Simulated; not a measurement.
Species: CN (charge 0, doublet). 
Geometry from a B3LYP-D3(BJ)/def2-TZVP optimisation:
SMILES: [C][N]
```xyz
2

C      0.0000     0.0000    -0.6258
N      0.0000     0.0000     0.5364
```
Charge 0, spin multiplicity 2.

Basis-set convergence of Hartree-Fock and CCSD correlation energies (hartree) with the program. Correlated levels leave the core frozen unless marked. Open shells are spin-unrestricted. No spin-orbit coupling. Non-relativistic.

The UHF reference is spin-contaminated (<S^2> 0.37 over the pure value in the largest basis). The T1 diagnostic of CCSD in the largest basis is 0.086, which is high, so the coupled-cluster rows are less sure than usual.

```tsv
basis	functions	E(HF)	E(corr, CCSD)
def2-SVPD	40	-92.13230	-0.27012
def2-TZVPPD	74	-92.23913	-0.31188
def2-QZVPPD	126	-92.24267	-0.32770
```

Extrapolating the two largest sets (X = 3 and 4) as X^-3: E(corr) = (64·(-0.32770) - 27·(-0.31188))/37 = -0.3392 Eh, an estimate of the basis-set limit. The largest set recovers 96.6 % of it, the smallest 79.6 %.
